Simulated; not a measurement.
Input:

```yaml
crystal:
  periodic: [false, false, false]
  atoms:
    - { symbol: Al, position_ang: [0.0, 0.0, 0.0] }
    - { symbol: H, position_ang: [0.0, 0.0, 1.91] }
    - { symbol: H, position_ang: [1.351, 0.0, -0.78] }
    - { symbol: O, position_ang: [-1.5415, 0.0, -0.89] }
    - { symbol: H, position_ang: [-2.0512, -0.8467, -0.6815] }
    - { symbol: Si, position_ang: [-0.3277, 2.4647, 0.8261] }
    - { symbol: H, position_ang: [-1.6846, 2.906, 0.5168] }
    - { symbol: H, position_ang: [-0.1132, 2.5276, 2.2689] }
    - { symbol: H, position_ang: [0.6318, 3.3357, 0.1537] }
    - { symbol: H, position_ang: [-0.1282, 0.9643, 1.9763] }
basis:
  gaussian: { orbitals: def2-SVP }
hamiltonian:
  xc: b3lyp
relax:
  f_tol: 0.15
  max_steps: 25
  restrain:
    - { distance: [0, 5], at: 2.32, k: 30.0 }
    - { distance: [9, 1], at: 0.66, k: 30.0 }
    - { distance: [0, 1], at: 2.76, k: 30.0 }
    - { distance: [9, 5], at: 2.66, k: 30.0 }
```

Command:

```bash
$ dft run input.yaml --threads 2 --pin off --max-ram 3072MiB --backend cpu --events-out ev --progress --plain --runs-dir out
```

Hardware: 2 threads of Intel(R) Xeon(R) Platinum 8259CL CPU @ 2.50GHz (Skylake/Cascade Lake) (shared host).

Problem. Roughly how long does this run take, and how much memory?

Solution. 40 s, with a peak of 0.18 GiB, for 13 ionic steps.
